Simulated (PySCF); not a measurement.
# quartet NH+ at 4 levels

We compute a comparison of 4 runs (UHF/STO-3G, UHF/3-21G, UB3LYP/6-31G*, USCS-MP2/def2-TZVPPD) of quartet NH+. Input form: a Python script.

The results are computed with PySCF 2.14.0.

1 further run of the same task is left out (set aside as unsound or not needed).

## 1. The molecule

NH+ has 2 atoms, charge +1, and is taken as a quartet. SMILES of the parent species: `[NH+]`. Geometry: relaxed at GFN2-xTB. That shape belongs to the parent species and isn't relaxed for this state.

Bond lengths: N1–H2 1.093 Å.

## 2. The energy at UHF/STO-3G (run 1)

Contents of calc.py:

```python
from pyscf import gto

system = gto.Mole()
system.atom = '''
N        0.000000       0.000000       0.000000
H        0.000000       0.000000       1.092650
'''
system.verbose = 3
system.spin = 3
system.basis = 'sto-3g'
system.max_memory = 1860
system.charge = 1
system.build()

mf = system.UHF()
mf.conv_tol = 1e-10
mf.kernel()
if not mf.converged:
    mf = mf.newton().run(mf.mo_coeff, mf.mo_occ)

etot = mf.e_tot
print('E = %.10f Eh' % etot)
```

On the command line:

```console
OMP_NUM_THREADS=1 python calc.py
```

The log of the run:

```text
WARN: HOMO -0.112635391190304 >= LUMO -0.340967399961641

converged SCF energy = -53.8790395442301  <S^2> = 3.7513036  2S+1 = 4.0006517
E = -53.8790395442 Eh
```

It took 0.72 s on 1 thread of Arm Neoverse V1, shared host; peak memory 0.12 GiB.

## 3. A single-point energy at UHF/3-21G (run 2)

Contents of mol.xyz:

```xyz
2

N      0.000000     0.000000     0.000000
H      0.000000     0.000000     1.092650
```

Contents of job.py:

```python
from pyscf import gto, scf

molecule = gto.Mole()
molecule.atom = 'mol.xyz'
molecule.verbose = 3
molecule.charge = 1
molecule.max_memory = 1860
molecule.basis = '3-21g'
molecule.spin = 3
molecule.build()

mf = scf.UHF(molecule)
mf.conv_tol = 1e-10
mf.kernel()
if not mf.converged:
    mf = mf.newton().run(mf.mo_coeff, mf.mo_occ)

etot = mf.e_tot
print('Final energy', etot)
```

On the command line:

```console
OMP_NUM_THREADS=1 python job.py
```

The log of the run:

```text
WARN: HOMO -0.176332767354617 >= LUMO -0.376635521642984

converged SCF energy = -54.2344069724775  <S^2> = 3.7523975  2S+1 = 4.0011986
Final energy -54.234406972477515
```

Run time: 0.58 s. Hardware: 1 thread of Arm Neoverse V1, shared host; peak memory 0.1 GiB.

Run 3 isn't shown in full; the table further down has it.

## 4. The energy at USCS-MP2/def2-TZVPPD (run 4)

Contents of input.py:

```python
from pyscf import gto, scf, mp

molecule = gto.M(
    atom='''
N      0.000000     0.000000     0.000000
H      0.000000     0.000000     2.064809
''',
    verbose=4,
    charge=1,
    unit='bohr',
    basis='def2-tzvppd',
    spin=3,
    max_memory=1860,
)

myscf = scf.UHF(molecule)
myscf.conv_tol = 1e-10
myscf.kernel()
if not myscf.converged:
    myscf = myscf.newton().run(myscf.mo_coeff, myscf.mo_occ)

pt = mp.MP2(myscf, frozen=1).run()
etot = myscf.e_tot + 1.2 * pt.e_corr_os + pt.e_corr_ss / 3
print('E(%s) = %.9f' % ('SCS-MP2', etot))
```

On the command line:

```console
OMP_NUM_THREADS=1 python input.py
```

The log of the run:

```text
PySCF version 2.14.0

[INPUT] num. atoms = 2
[INPUT] num. electrons = 7
[INPUT] charge = 1
[INPUT] spin (= nelec alpha-beta = 2S) = 3
[INPUT] symmetry False subgroup None
[INPUT] Mole.unit = bohr
[INPUT] Symbol           X                Y                Z      unit          X                Y                Z       unit  Magmom
[INPUT]  1 N      0.000000000000   0.000000000000   0.000000000000 AA    0.000000000000   0.000000000000   0.000000000000 Bohr   0.0
[INPUT]  2 H      0.000000000000   0.000000000000   1.092649867703 AA    0.000000000000   0.000000000000   2.064809000000 Bohr   0.0

nuclear repulsion = 3.39014407628018
number of shells = 20
number of NR pGTOs = 71
number of NR cGTOs = 54
basis = def2-tzvppd
ecp = {}

[... 20 lines left out ...]
WARN: HOMO -0.196019952712839 >= LUMO -0.385072739127168
[... 46 lines left out ...]
converged SCF energy = -54.5447098164044  <S^2> = 3.7538431  2S+1 = 4.0019211
[... 1 line left out ...]
******** <class 'pyscf.mp.ump2.UMP2'> ********
nocc = (np.int64(4), np.int64(1)), nmo = (53, 53)
frozen orbitals 1
E(UMP2) = -54.6333750460235  E_corr = -0.088665229619138
E(SCS-UMP2) = -54.6271942833642  E_corr = -0.08248446695979
E_corr(same-spin) = -0.0275928560575103
E_corr(oppo-spin) = -0.0610723735616277
E(SCS-MP2) = -54.627194283
```

Run time: 1 s. Hardware: 1 thread of Arm Neoverse V1, shared host; peak memory 0.13 GiB.

## 5. Overview of the runs

```tsv
run	level	integration grid	frozen core orbitals	energy (Eh)	HOMO energy (eV)	LUMO energy (eV)	⟨S²⟩	wall time
1	UHF/STO-3G	–	–	-53.879040	-28.19	-9.85	3.751	0.72 s
2	UHF/3-21G	–	–	-54.234407	-28.23	-10.41	3.752	0.58 s
3	UB3LYP/6-31G* (spherical functions)	5	–	-54.710444	-21.78	-17.83	3.752	1.7 s
4	USCS-MP2/def2-TZVPPD	–	1	-54.627194	-28.15	-10.48	3.754	1 s
```

## 6. What came out

| quantity | value |
| --- | --- |
| run 4: total energy | -54.62719 Eh |
| run 4: HOMO energy (Hartree–Fock orbitals) (highest over α and β) | -28.15 eV |
| run 4: LUMO energy (Hartree–Fock orbitals) (lowest over α and β) | -10.48 eV |
| run 4: correlation energy (1 core orbital frozen) | -82.5 mEh |
| run 4: ⟨S²⟩ of the reference determinant | 3.754 |

In run 1 the basis is minimal, so the values are rough. All runs together took 4 s, the longest 1.7 s.
